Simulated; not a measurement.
## One elementary step

Start structure (CH₅NO₂S, singlet), relaxed at PBE0-D4/def2-TZVP:

H1  (-0.201, -1.169, -0.235)
O2  (0.685, -0.709, -0.177)
C3  (0.517, 0.546, 0.175)
N4  (1.675, 1.203, 0.267)
S5  (-0.952, 1.283, 0.481)
H6  (-1.963, -0.701, 0.095)
O7  (-1.768, -1.619, -0.195)
H8  (2.542, 0.724, 0.092)
H9  (1.670, 2.167, 0.542)
H10  (-2.204, -1.724, -1.045)
(Å)

The step: CH₃NOS ([NH2][C]([OH])[S]) + H₂O → CH₃NOS ([NH2][C]([O])[SH]) + H₂O; bonds formed: H1–O7, S5–H6; bonds broken: H1–O2, H6–O7. Program: an electronic-structure code. Basis: def2-TZVPP and def2-QZVPP. Cores are frozen in the correlated methods. Extrapolation: Hartree–Fock as exp(−7.88 √X), correlation as X^−2.97. Energies below are by CCSD(T) at an estimated basis limit (MP2 extrapolated from triple and quadruple zeta, plus CCSD(T) − MP2 in triple zeta).

**Question.** What are the electronic barrier and the energy of the step, from the start structure to the end structure? (An estimate is asked for; the value comes from the calculation.)

**Answer.** The calculation gives: Barrier 13.93 kcal/mol; step energy 2.43 kcal/mol (uphill); reverse barrier, their difference, 11.50 kcal/mol. Barrier and step energy count from the start structure, the reverse barrier from the end structure.

The saddle point: One imaginary mode of 1059i cm⁻¹.
```tsv
pair	start (Å)	saddle (Å)	end (Å)
H1–O7	1.63	1.09	0.98
S5–H6	2.26	1.65	1.36
H1–O2	1.00	1.35	1.84
H6–O7	0.98	1.21	1.95
```

Zero-point energy (harmonic, PBE0-D4): ZPE is 46.79 kcal/mol at the start and 43.01 kcal/mol at the saddle, so the barrier goes from 13.93 to 10.15 kcal/mol.

First-order rate constant out of the start structure at 498 K by transition-state theory, with harmonic vibrational free energies alone and no tunnelling: ΔA‡ = 11.80 kcal/mol, so k = (kB T/h) exp(−ΔA‡/kB T) ≈ 10^8 s⁻¹ (an order of magnitude at best: rotation, the number of equivalent paths and anharmonicity are left out).

T1 diagnostic: at most 0.015.

Labels in which every atom is bracketed show which atoms are joined, not bond orders.

For scale, one of the runs: CCSD(T)/def2-TZVPP, 236 basis functions, launched by `dft run in.yaml --threads 4 --pin off --events-out ev --progress --plain --max-ram 9574MiB`. Time: 100 s of wall clock on 4 CPU threads of an AMD EPYC 7R43; the host was shared. Peak host memory: 4.6 GiB.
